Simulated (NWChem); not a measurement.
Isomers of C3H9N, each optimised at PBE0/def2-SVP with NWChem, gas phase unless a solvent is named. Flexible species stand in one conformer each, which need not be the lowest. Pople sets run with spherical d functions. Shieldings are non-relativistic GIAO values without spin-orbit effects.

A: CN(C)C
B: CC(C)N
C: CCNC
D: CCCN

Q: Rank them by 15N shift against ammonia, B3LYP/6-31G* (ppm), lowest first.

A: A (16.9), D (30.1), C (37.1), B (46.4)
